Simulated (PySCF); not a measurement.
**C4H8 (cis-2-butene): levels of theory compared**

Aim: a comparison of 6 runs (HF/STO-3G, BHLYP/6-31G*, BLYP/6-31G*, TPSS/6-31G*, revPBE/6-31G*, SCS-MP2/6-31G*) of C4H8 (cis-2-butene). The job is set up through a Python script.

The calculation is run with PySCF 2.14.0.

3 further runs of the same task are left out: 3 set aside as unsound or not needed.

## 1. Starting point

The species is C4H8 (12 atoms), meant as a singlet with charge 0. SMILES: `C/C=C\C`. The coordinates come from a GFN2-xTB relaxation.

Bond lengths: C1–C2 1.497 Å, C2–C3 1.325 Å, C3–C4 1.497 Å, C1–H5 1.090 Å, C1–H6 1.086 Å, C1–H7 1.090 Å, C2–H8 1.081 Å, C3–H9 1.081 Å, C4–H10 1.090 Å, C4–H11 1.090 Å, C4–H12 1.086 Å. Some angles: C1–C2–C3 123.6°, C2–C3–C4 123.6°, C1–C2–H8 116.6°, C3–C2–H8 119.8°, C2–C1–H5 110.5°, C2–C1–H6 111.2°, C2–C1–H7 110.6°, C2–C3–H9 119.7°, C4–C3–H9 116.6°, C3–C4–H10 110.5°.

## 2. The energy at HF/STO-3G (run 1)

Contents of run.py:

```python
from pyscf import gto, scf

mol = gto.M(
    atom='''
C   -1.028220   1.142780  -0.163520
C   -0.545940   0.201640   0.895360
C    0.399620  -0.704650   0.695820
C    1.099800  -0.897610  -0.612710
H   -1.443630   0.589190  -1.006110
H   -1.792860   1.810160   0.223580
H   -0.202910   1.744250  -0.545850
H   -1.010510   0.287130   1.867630
H    0.700350  -1.352840   1.506700
H    0.384060  -1.151260  -1.395170
H    1.600880   0.021850  -0.916850
H    1.839370  -1.690640  -0.548890
''',
    verbose=4,
    max_memory=1860,
    basis='sto-3g',
    charge=0,
)

calc0 = scf.RHF(mol)
calc0.conv_tol = 1e-10
calc0.kernel()
if not calc0.converged:
    calc0 = calc0.newton().run(calc0.mo_coeff, calc0.mo_occ)

e_final = calc0.e_tot
print('Final energy', e_final)
```

Command:

```sh
$ OMP_NUM_THREADS=1 python run.py
```

The log of the run:

```text
PySCF version 2.14.0

[... 62 lines left out ...]
converged SCF energy = -154.240355175575
Final energy -154.24035517557542
```

Run time: 0.6 s. Hardware: 1 thread of Arm Neoverse V2, shared host; peak memory 0.1 GiB.

## 3. A single-point energy at BHLYP/6-31G(d) (spherical functions) (run 2)

Contents of mol.xyz:

```xyz
12
C4H8
C     -1.028220     1.142780    -0.163520
C     -0.545940     0.201640     0.895360
C      0.399620    -0.704650     0.695820
C      1.099800    -0.897610    -0.612710
H     -1.443630     0.589190    -1.006110
H     -1.792860     1.810160     0.223580
H     -0.202910     1.744250    -0.545850
H     -1.010510     0.287130     1.867630
H      0.700350    -1.352840     1.506700
H      0.384060    -1.151260    -1.395170
H      1.600880     0.021850    -0.916850
H      1.839370    -1.690640    -0.548890
```

Contents of calc.py:

```python
# C/C=C\C
from pyscf import gto, dft

molecule = gto.Mole()
molecule.atom = 'mol.xyz'
molecule.max_memory = 1860
molecule.basis = '6-31g*'
molecule.verbose = 3
molecule.spin = 0
molecule.charge = 0
molecule.build()

mf = dft.RKS(molecule)
mf.xc = 'bhandhlyp'
mf.conv_tol = 1e-10
mf.grids.level = 5
mf.kernel()
if not mf.converged:
    mf = mf.newton().run(mf.mo_coeff, mf.mo_occ)

energy = mf.e_tot
print(f'total energy: {energy:.8f} hartree')
```

Command:

```sh
$ OMP_NUM_THREADS=1 python calc.py
```

The log of the run:

```text
converged SCF energy = -157.108596917916
total energy: -157.10859692 hartree
```

Run time: 15 s. Hardware: 1 thread of Arm Neoverse V2, shared host; peak memory 0.37 GiB.

Run 3 isn't shown in full; the table further down has it.

## 4. A single-point energy at TPSS/6-31G(d) (spherical functions) (run 4)

Contents of calc.py:

```python
from pyscf import gto, dft

molecule = gto.M(
    atom='''
C     -1.943054     2.159541    -0.309008
C     -1.031677     0.381044     1.691985
C      0.755172    -1.331596     1.314909
C      2.078321    -1.696237    -1.157854
H     -2.728065     1.113408    -1.901272
H     -3.388014     3.420707     0.422505
H     -0.383444     3.296155    -1.031507
H     -1.909587     0.542597     3.529309
H      1.323470    -2.556497     2.847250
H      0.725768    -2.175566    -2.636489
H      3.025225     0.041291    -1.732595
H      3.475906    -3.194847    -1.037252
''',
    max_memory=1860,
    verbose=3,
    charge=0,
    spin=0,
    basis='6-31g*',
    unit='bohr',
)

calc0 = dft.RKS(molecule, xc='tpss')
calc0.conv_tol = 1e-10
calc0.grids.level = 5
calc0.kernel()
if not calc0.converged:
    calc0 = calc0.newton().run(calc0.mo_coeff, calc0.mo_occ)

energy = calc0.e_tot
print('E(%s) = %.9f' % ('TPSS', energy))
```

Command:

```sh
$ OMP_NUM_THREADS=1 python calc.py
```

The log of the run:

```text
converged SCF energy = -157.242096782318
E(TPSS) = -157.242096782
```

Wall time 33 s (1 thread of Arm Neoverse V2, shared host); peak memory 0.41 GiB.

Run 5 isn't shown in full; the table further down has it.

## 5. The energy at SCS-MP2/6-31G(d) (spherical functions) (run 6)

Contents of run.py:

```python
from pyscf import gto, mp

mol = gto.Mole()
mol.atom = '''
C     -1.943054     2.159541    -0.309008
C     -1.031677     0.381044     1.691985
C      0.755172    -1.331596     1.314909
C      2.078321    -1.696237    -1.157854
H     -2.728065     1.113408    -1.901272
H     -3.388014     3.420707     0.422505
H     -0.383444     3.296155    -1.031507
H     -1.909587     0.542597     3.529309
H      1.323470    -2.556497     2.847250
H      0.725768    -2.175566    -2.636489
H      3.025225     0.041291    -1.732595
H      3.475906    -3.194847    -1.037252
'''
mol.max_memory = 1860
mol.charge = 0
mol.verbose = 3
mol.unit = 'bohr'
mol.basis = '6-31g*'
mol.build()

mf = mol.RHF()
mf.conv_tol = 1e-10
mf.kernel()
if not mf.converged:
    mf = mf.newton().run(mf.mo_coeff, mf.mo_occ)

pt = mp.MP2(mf, frozen=4).run()
e_final = mf.e_tot + 1.2 * pt.e_corr_os + pt.e_corr_ss / 3
print('Final energy', e_final)
```

Command:

```sh
$ OMP_NUM_THREADS=1 python run.py
```

The log of the run:

```text
converged SCF energy = -156.103346215606
E(RMP2) = -156.615047851068  E_corr = -0.511701635462087
E(SCS-RMP2) = -156.613340897448  E_corr = -0.509994681842671
Final energy -156.61334089744847
```

It took 1.4 s on 1 thread of Arm Neoverse V2, shared host; peak memory 0.16 GiB.

## 6. Overview of the runs

```tsv
run	level	integration grid	frozen core orbitals	energy (Eh)	dipole moment (D) of the reference	HOMO energy (eV)	LUMO energy (eV)	wall time
1	HF/STO-3G	–	–	-154.240355	0.18	-7.93	8.79	0.6 s
2	BHLYP/6-31G* (spherical functions)	5	–	-157.108597	0.23	-7.62	2.26	15 s
3	BLYP/6-31G* (spherical functions)	5	–	-157.108792	0.27	-5.22	0.22	16 s
4	TPSS/6-31G* (spherical functions)	5	–	-157.242097	0.26	-5.49	0.19	33 s
5	revPBE/6-31G* (spherical functions)	5	–	-157.160769	0.29	-5.39	0.09	16 s
6	SCS-MP2/6-31G* (spherical functions)	–	4	-156.613341	0.18	-9.18	5.10	1.4 s
```

## 7. Summary of results

| quantity | value |
| --- | --- |
| run 6: total energy | -156.61334 Eh |
| run 6: dipole moment (Hartree–Fock density) | 0.18 D |
| run 6: HOMO energy (Hartree–Fock orbitals) | -9.18 eV |
| run 6: LUMO energy (Hartree–Fock orbitals) | 5.10 eV |
| run 6: HOMO–LUMO gap (Hartree–Fock orbitals) | 14.27 eV |
| run 6: correlation energy (4 core orbitals frozen) | -510.0 mEh |

In words: Over runs 1, 2, 3, 4, 5 the dipole moment (its size) runs from 0.18 D (HF/STO-3G) to 0.29 D (revPBE/6-31G*). The two ends differ in method and basis. Over runs 1, 2, 3, 4, 5 the HOMO–LUMO gap runs from 5.44 eV (BLYP/6-31G*) to 16.72 eV (HF/STO-3G). Totals of different functionals can't be ranked against each other. In run 1 the basis is minimal, so the values are rough. All runs together took 81 s, the longest 33 s.
